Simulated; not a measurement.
# Nudged elastic band run: C$_{2}$H$_{3}$FN$_{2}$S

Input file:

```yaml
crystal:
  periodic: [false, false, false]
  atoms:
    - { symbol: "N", position_ang: [1.498721, -1.849152, 0.049608] }
    - { symbol: C, position_ang: [0.688321, -1.023305, -0.442051] }
    - { symbol: "N", position_ang: [0.093499, 0.005232, 0.310037] }
    - { symbol: C, position_ang: [-0.69985, 0.79835, -0.238008] }
    - { symbol: F, position_ang: [-1.044741, 0.752126, -1.524689] }
    - { symbol: S, position_ang: [-1.5295, 2.127294, 0.544611] }
    - { symbol: H, position_ang: [1.630315, -1.638226, 1.039229] }
    - { symbol: H, position_ang: [0.426124, -1.096651, -1.49833] }
    - { symbol: H, position_ang: [-0.974389, 1.878131, 1.742594] }
basis:
  gaussian: { orbitals: cc-pVDZ }
hamiltonian:
  xc: { name: BHLYP }
  dispersion: d4
neb:
  order_check: false
  images: 5
  f_tol: 0.05
  max_iterations: 60
  final_atoms:
    - { symbol: "N", position_ang: [1.49769213, -2.09856068, -0.66897107] }
    - { symbol: C, position_ang: [2.10028203, -2.99040969, -1.11038352] }
    - { symbol: "N", position_ang: [0.04364667, 0.09897014, 0.47546724] }
    - { symbol: C, position_ang: [-0.71508858, 0.83365303, -0.18687515] }
    - { symbol: F, position_ang: [-0.87539972, 0.58775248, -1.47200702] }
    - { symbol: S, position_ang: [-1.69719527, 2.23472622, 0.23946229] }
    - { symbol: H, position_ang: [0.97226927, -1.31818657, -0.28102111] }
    - { symbol: H, position_ang: [0.10831901, 0.357113, 1.45058187] }
    - { symbol: H, position_ang: [-1.34602554, 2.24874107, 1.53674748] }
  initial_path:
    images:
      - { positions_ang: [[1.498721, -1.849152, 0.049608], [0.688321, -1.023305, -0.442051], [0.093499, 0.005232, 0.310037], [-0.69985, 0.79835, -0.238008], [-1.044741, 0.752126, -1.524689], [-1.5295, 2.127294, 0.544611], [1.630315, -1.638226, 1.039229], [0.426124, -1.096651, -1.49833], [-0.974389, 1.878131, 1.742594]] }
      - { positions_ang: [[1.50115007, -1.88864158, 0.08410833], [0.66526189, -1.0687524, -0.44965039], [0.0921352, -0.03832515, 0.28997364], [-0.67968695, 0.74721487, -0.27906915], [-1.04756727, 0.63547678, -1.56459736], [-1.49317535, 2.08591954, 0.52050857], [1.61334319, -1.60738784, 1.05735194], [0.34470979, -0.75747719, -1.39378717], [-0.90767058, 1.84577197, 1.7181626]] }
      - { positions_ang: [[1.50357914, -1.92813116, 0.11860867], [0.64220278, -1.1141998, -0.45724977], [0.0907714, -0.0818823, 0.26991027], [-0.6595239, 0.69607975, -0.3201303], [-1.05039354, 0.51882755, -1.60450573], [-1.45685071, 2.04454508, 0.49640614], [1.59637138, -1.57654968, 1.07547487], [0.26329559, -0.41830338, -1.28924435], [-0.84095216, 1.81341294, 1.69373119]] }
      - { positions_ang: [[1.50600822, -1.96762074, 0.153109], [0.61914367, -1.1596472, -0.46484916], [0.0894076, -0.12543944, 0.24984691], [-0.63936084, 0.64494462, -0.36119145], [-1.05321981, 0.40217833, -1.64441409], [-1.42052606, 2.00317061, 0.47230371], [1.57939957, -1.54571151, 1.09359781], [0.18188138, -0.07912957, -1.18470152], [-0.77423373, 1.78105391, 1.66929979]] }
      - { positions_ang: [[1.50323619, -2.01126739, -0.12091769], [1.11285646, -1.76990136, -0.68002728], [0.07415396, -0.05063625, 0.32505369], [-0.66460342, 0.70784742, -0.30308602], [-0.99394644, 0.46403638, -1.58694507], [-1.51274913, 2.08035581, 0.3946899], [1.37702281, -1.46986986, 0.6353915], [0.15736059, 0.06628462, -0.30627373], [-0.964831, 1.93694963, 1.62511569]] }
      - { positions_ang: [[1.50046416, -2.05491403, -0.39494438], [1.60656925, -2.38015553, -0.8952054], [0.05890031, 0.02416695, 0.40026046], [-0.689846, 0.77075022, -0.24498059], [-0.93467308, 0.52589443, -1.52947605], [-1.6049722, 2.15754102, 0.3170761], [1.17464604, -1.39402821, 0.1771852], [0.1328398, 0.21169881, 0.57215407], [-1.15542827, 2.09284535, 1.58093158]] }
      - { positions_ang: [[1.49769213, -2.09856068, -0.66897107], [2.10028203, -2.99040969, -1.11038352], [0.04364667, 0.09897014, 0.47546724], [-0.71508858, 0.83365303, -0.18687515], [-0.87539972, 0.58775248, -1.47200702], [-1.69719527, 2.23472622, 0.23946229], [0.97226927, -1.31818657, -0.28102111], [0.10831901, 0.357113, 1.45058187], [-1.34602554, 2.24874107, 1.53674748]] }
```

Command:

```bash
$ dft run input.yaml --threads 2 --pin off --max-ram 3072MiB --backend cpu --events-out ev --progress --plain --runs-dir out
```

Output, in part (warnings, iteration lines):

```
NEB end point (image 0): max|allowed force component| = 1.628e-2 eV/Å (the criterion of neb.relax_end_points is 1.000e-2)
NEB end point (image 6): max|allowed force component| = 1.296e-2 eV/Å (the criterion of neb.relax_end_points is 1.000e-2)
NEB iter   1: max|band force component| = 7.265e2 eV/Å  barrier→ = 210.5908 eV  barrier← = 209.7715 eV  Δτ_max = 0.1962 Å  (212 SCF iters)
NEB iter   2: max|band force component| = 3.128e2 eV/Å  barrier→ = 103.5453 eV  barrier← = 102.7260 eV  Δτ_max = 0.2000 Å  (180 SCF iters)
NEB iter   3: max|band force component| = 2.332e2 eV/Å  barrier→ = 50.6727 eV  barrier← = 49.8534 eV  Δτ_max = 0.2000 Å  (182 SCF iters)
NEB iter   4: max|band force component| = 1.218e2 eV/Å  barrier→ = 28.6910 eV  barrier← = 27.8717 eV  Δτ_max = 0.2000 Å  (185 SCF iters)
NEB iter   5: max|band force component| = 6.101e1 eV/Å  barrier→ = 15.5297 eV  barrier← = 14.7104 eV  Δτ_max = 0.1994 Å  (183 SCF iters)
NEB iter   6: max|band force component| = 3.007e1 eV/Å  barrier→ = 8.6319 eV  barrier← = 7.8126 eV  Δτ_max = 0.2000 Å  (199 SCF iters)
NEB iter   7: max|band force component| = 1.930e1 eV/Å  barrier→ = 6.5119 eV  barrier← = 5.6926 eV  Δτ_max = 0.2000 Å  (194 SCF iters)
NEB iter   8: max|band force component| = 1.986e1 eV/Å  barrier→ = 6.3270 eV  barrier← = 5.5078 eV  Δτ_max = 0.1020 Å  (181 SCF iters)
NEB iter   9: max|band force component| = 9.694e0 eV/Å  barrier→ = 4.8098 eV  barrier← = 3.9905 eV  Δτ_max = 0.2000 Å  (174 SCF iters)
NEB iter  10: max|band force component| = 4.312e0 eV/Å  barrier→ = 2.7238 eV  barrier← = 1.9045 eV  Δτ_max = 0.2000 Å  (186 SCF iters)
NEB iter  11: max|band force component| = 4.140e0 eV/Å  barrier→ = 2.2596 eV  barrier← = 1.4403 eV  Δτ_max = 0.1989 Å  (181 SCF iters)
NEB iter  12: max|band force component| = 2.629e0 eV/Å  barrier→ = 2.7826 eV  barrier← = 1.9633 eV  Δτ_max = 0.2000 Å  (185 SCF iters)
NEB iter  13: max|band force component| = 3.502e0 eV/Å  barrier→ = 2.4234 eV  barrier← = 1.6041 eV  Δτ_max = 0.0999 Å  (186 SCF iters)
NEB iter  14: max|band force component| = 2.173e0 eV/Å  barrier→ = 2.2344 eV  barrier← = 1.4151 eV  Δτ_max = 0.1016 Å  (174 SCF iters)
NEB iter  15: max|band force component| = 7.511e-1 eV/Å  barrier→ = 1.9495 eV  barrier← = 1.1303 eV  Δτ_max = 0.1978 Å  (170 SCF iters)
NEB iter  16: max|band force component| = 1.498e0 eV/Å  barrier→ = 1.5573 eV  barrier← = 0.7380 eV  Δτ_max = 0.1006 Å  (173 SCF iters)
NEB iter  17: max|band force component| = 6.866e-1 eV/Å  barrier→ = 1.4710 eV  barrier← = 0.6517 eV  Δτ_max = 0.0989 Å  (171 SCF iters)
NEB iter  18: max|band force component| = 6.720e-1 eV/Å  barrier→ = 1.3458 eV  barrier← = 0.5265 eV  CI = image 2  Δτ_max = 0.0503 Å  (170 SCF iters)
NEB iter  19: max|band force component| = 3.227e0 eV/Å  barrier→ = 1.4085 eV  barrier← = 0.5892 eV  CI = image 1  Δτ_max = 0.0251 Å  (172 SCF iters)
NEB iter  20: max|band force component| = 2.914e0 eV/Å  barrier→ = 1.4677 eV  barrier← = 0.6484 eV  CI = image 1  Δτ_max = 0.0501 Å  (177 SCF iters)
NEB iter  21: max|band force component| = 2.782e0 eV/Å  barrier→ = 1.6096 eV  barrier← = 0.7903 eV  CI = image 1  Δτ_max = 0.1015 Å  (174 SCF iters)
NEB iter  22: max|band force component| = 2.896e0 eV/Å  barrier→ = 2.0069 eV  barrier← = 1.1876 eV  CI = image 1  Δτ_max = 0.1964 Å  (174 SCF iters)
NEB iter  23: max|band force component| = 4.250e0 eV/Å  barrier→ = 2.7868 eV  barrier← = 1.9675 eV  CI = image 1  Δτ_max = 0.1988 Å  (170 SCF iters)
NEB iter  24: max|band force component| = 3.309e0 eV/Å  barrier→ = 3.6181 eV  barrier← = 2.7988 eV  CI = image 1  Δτ_max = 0.2000 Å  (172 SCF iters)
NEB iter  25: max|band force component| = 2.886e0 eV/Å  barrier→ = 4.1105 eV  barrier← = 3.2912 eV  CI = image 1  Δτ_max = 0.2000 Å  (179 SCF iters)
NEB iter  26: max|band force component| = 2.332e0 eV/Å  barrier→ = 4.0484 eV  barrier← = 3.2291 eV  CI = image 1  Δτ_max = 0.1991 Å  (173 SCF iters)
NEB iter  27: max|band force component| = 1.454e0 eV/Å  barrier→ = 3.8561 eV  barrier← = 3.0369 eV  CI = image 1  Δτ_max = 0.2000 Å  (180 SCF iters)
NEB iter  28: max|band force component| = 8.007e-1 eV/Å  barrier→ = 3.7333 eV  barrier← = 2.9141 eV  CI = image 1  Δτ_max = 0.1990 Å  (174 SCF iters)
NEB iter  29: max|band force component| = 2.504e1 eV/Å  barrier→ = 4.1067 eV  barrier← = 3.2874 eV  CI = image 2  Δτ_max = 0.0999 Å  (171 SCF iters)
NEB iter  30: max|band force component| = 1.907e1 eV/Å  barrier→ = 3.6895 eV  barrier← = 2.8702 eV  CI = image 1  Δτ_max = 0.1804 Å  (174 SCF iters)
NEB iter  31: max|band force component| = 4.549e0 eV/Å  barrier→ = 3.6167 eV  barrier← = 2.7975 eV  CI = image 1  Δτ_max = 0.1971 Å  (179 SCF iters)
NEB iter  32: max|band force component| = 3.650e0 eV/Å  barrier→ = 3.6859 eV  barrier← = 2.8666 eV  CI = image 1  Δτ_max = 0.1327 Å  (172 SCF iters)
NEB iter  33: max|band force component| = 5.113e0 eV/Å  barrier→ = 3.6121 eV  barrier← = 2.7928 eV  CI = image 1  Δτ_max = 0.0650 Å  (171 SCF iters)
NEB iter  34: max|band force component| = 2.129e0 eV/Å  barrier→ = 3.6099 eV  barrier← = 2.7906 eV  CI = image 1  Δτ_max = 0.1304 Å  (168 SCF iters)
NEB iter  35: max|band force component| = 1.404e0 eV/Å  barrier→ = 3.5985 eV  barrier← = 2.7792 eV  CI = image 1  Δτ_max = 0.1319 Å  (174 SCF iters)
NEB iter  36: max|band force component| = 2.154e0 eV/Å  barrier→ = 3.5903 eV  barrier← = 2.7710 eV  CI = image 1  Δτ_max = 0.0659 Å  (177 SCF iters)
NEB iter  37: max|band force component| = 7.802e-1 eV/Å  barrier→ = 3.5851 eV  barrier← = 2.7658 eV  CI = image 1  Δτ_max = 0.1299 Å  (175 SCF iters)
NEB iter  38: max|band force component| = 2.304e-1 eV/Å  barrier→ = 3.5773 eV  barrier← = 2.7580 eV  CI = image 1  Δτ_max = 0.1957 Å  (173 SCF iters)
NEB iter  39: max|band force component| = 2.221e-1 eV/Å  barrier→ = 3.5576 eV  barrier← = 2.7383 eV  CI = image 1  Δτ_max = 0.1996 Å  (171 SCF iters)
NEB iter  40: max|band force component| = 3.153e-1 eV/Å  barrier→ = 3.5271 eV  barrier← = 2.7078 eV  CI = image 1  Δτ_max = 0.0998 Å  (168 SCF iters)
NEB iter  41: max|band force component| = 2.927e-1 eV/Å  barrier→ = 3.5113 eV  barrier← = 2.6920 eV  CI = image 1  Δτ_max = 0.1002 Å  (172 SCF iters)
NEB iter  42: max|band force component| = 2.804e-1 eV/Å  barrier→ = 3.5004 eV  barrier← = 2.6811 eV  CI = image 1  Δτ_max = 0.1995 Å  (173 SCF iters)
NEB iter  43: max|band force component| = 4.283e-1 eV/Å  barrier→ = 3.4794 eV  barrier← = 2.6601 eV  CI = image 1  Δτ_max = 0.0999 Å  (167 SCF iters)
NEB iter  44: max|band force component| = 3.070e-1 eV/Å  barrier→ = 3.4741 eV  barrier← = 2.6548 eV  CI = image 1  Δτ_max = 0.0999 Å  (172 SCF iters)
NEB iter  45: max|band force component| = 2.427e-1 eV/Å  barrier→ = 3.4713 eV  barrier← = 2.6520 eV  CI = image 1  Δτ_max = 0.1009 Å  (173 SCF iters)
NEB iter  46: max|band force component| = 4.482e-1 eV/Å  barrier→ = 3.4502 eV  barrier← = 2.6309 eV  CI = image 1  Δτ_max = 0.0503 Å  (171 SCF iters)
NEB iter  47: max|band force component| = 5.613e-1 eV/Å  barrier→ = 3.4279 eV  barrier← = 2.6086 eV  CI = image 1  Δτ_max = 0.0250 Å  (175 SCF iters)
NEB iter  48: max|band force component| = 5.828e-1 eV/Å  barrier→ = 3.4082 eV  barrier← = 2.5890 eV  CI = image 1  Δτ_max = 0.0502 Å  (178 SCF iters)
NEB iter  49: max|band force component| = 6.962e-1 eV/Å  barrier→ = 3.3742 eV  barrier← = 2.5549 eV  CI = image 1  Δτ_max = 0.1009 Å  (171 SCF iters)
NEB iter  50: max|band force component| = 1.234e0 eV/Å  barrier→ = 3.2903 eV  barrier← = 2.4711 eV  CI = image 1  Δτ_max = 0.1004 Å  (169 SCF iters)
NEB iter  51: max|band force component| = 1.308e0 eV/Å  barrier→ = 3.4448 eV  barrier← = 2.6255 eV  CI = image 1  Δτ_max = 0.2000 Å  (171 SCF iters)
NEB iter  52: max|band force component| = 1.948e0 eV/Å  barrier→ = 3.0634 eV  barrier← = 2.2441 eV  CI = image 1  Δτ_max = 0.1002 Å  (171 SCF iters)
NEB iter  53: max|band force component| = 2.297e0 eV/Å  barrier→ = 2.8788 eV  barrier← = 2.0595 eV  CI = image 1  Δτ_max = 0.2000 Å  (172 SCF iters)
NEB iter  54: max|band force component| = 2.822e0 eV/Å  barrier→ = 2.7245 eV  barrier← = 1.9052 eV  CI = image 1  Δτ_max = 0.1998 Å  (174 SCF iters)
NEB iter  55: max|band force component| = 2.902e0 eV/Å  barrier→ = 2.6226 eV  barrier← = 1.8033 eV  CI = image 1  Δτ_max = 0.1996 Å  (170 SCF iters)
NEB iter  56: max|band force component| = 2.926e0 eV/Å  barrier→ = 2.5473 eV  barrier← = 1.7280 eV  CI = image 1  Δτ_max = 0.1994 Å  (174 SCF iters)
NEB iter  57: max|band force component| = 2.941e0 eV/Å  barrier→ = 2.5131 eV  barrier← = 1.6938 eV  CI = image 1  Δτ_max = 0.1993 Å  (171 SCF iters)
NEB iter  58: max|band force component| = 3.002e0 eV/Å  barrier→ = 2.5306 eV  barrier← = 1.7113 eV  CI = image 1  Δτ_max = 0.1991 Å  (172 SCF iters)
NEB iter  59: max|band force component| = 3.006e0 eV/Å  barrier→ = 2.6521 eV  barrier← = 1.8328 eV  CI = image 1  Δτ_max = 0.1987 Å  (172 SCF iters)
NEB iter  60: max|band force component| = 3.143e0 eV/Å  barrier→ = 2.8314 eV  barrier← = 2.0121 eV  CI = image 1  Δτ_max = 0.1983 Å  (172 SCF iters)
Error: NEB band did not converge after 60 iterations: max|band force component| = 3.14e0 eV/Å (threshold 5.0e-2); raise `neb.max_iterations` in a new run, which can start from the last band evaluated (`neb.initial_path`, with `crystal.atoms` and `neb.final_atoms` set to its first and last images), …
```

It did not converge within its limit. The band didn't meet its force threshold, so its energies are provisional: the largest band force was still 3.14 eV/Å, and over the last iterations the top moved between 2.53 and 2.83 eV. Neighbouring images lie up to 2.6 Å apart, so the band is torn or far too coarse. The orbitals stay closed-shell, which can raise the energy where a bond breaks towards radicals; this wasn't checked here.

Final band (atoms are numbered from 1 in the order of the input):

```csv
image,path coordinate (Å),energy (kcal/mol),C2–N3 (Å),C2–H8 (Å),N3–H8 (Å)
0,0.00,0.0,1.41,1.09,2.14
1,2.57,65.3,2.28,1.35,1.18
2,4.72,23.6,3.23,2.29,1.02
3,6.88,27.0,3.50,2.51,1.02
4,8.80,23.9,3.35,2.40,1.02
5,10.72,25.7,3.71,4.44,1.01
6,12.64,18.9,4.04,4.66,1.01
```

The run took 11 min on 2 threads of Arm Neoverse V2, on a shared host, peak memory 0.24 GiB.
